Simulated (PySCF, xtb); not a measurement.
Pair of molecules: C2H4 (SMILES C=C) (first 6 atoms) with C2H2 (SMILES C#C); geometry from B3LYP-D3(BJ)/def2-TZVP.
(charge 0, multiplicity 1):
```xyz
10

C     -0.3878    -0.5642    -0.4190
C      0.3435     0.5412    -0.4330
H      0.0664    -1.5477    -0.4226
H     -1.4705    -0.5308    -0.4056
H     -0.1107     1.5247    -0.4318
H      1.4262     0.5077    -0.4487
C      0.0256     0.0126     3.3421
C      0.0409     0.0209     4.5395
H      0.0131     0.0039     2.2768
H      0.0535     0.0296     5.6019
```

Interaction energies are E(AB) − E(A) − E(B) at the monomers' geometry in the complex; basis-set methods are counterpoise corrected. Rows marked so take none.

Rows in 6-31G*, STO-3G carry no dispersion term and start afresh at each structure (6-31G* with six Cartesian d functions).

The values were computed with PySCF for 6-31G* rows, STO-3G rows; xtb for the GFN methods. Values without a source in brackets are computed.

One of these levels gives -5.2 kJ/mol for the interaction energy. Which?
A) BP86/6-31G* (no counterpoise)
B) GFN-FF
C) M06-2X/6-31G* (no counterpoise)
D) HF/STO-3G (no counterpoise)

A, BP86/6-31G* (no counterpoise). The others give -4.0 (GFN-FF), -1.6 (HF/STO-3G (no counterpoise)), -8.4 (M06-2X/6-31G* (no counterpoise))
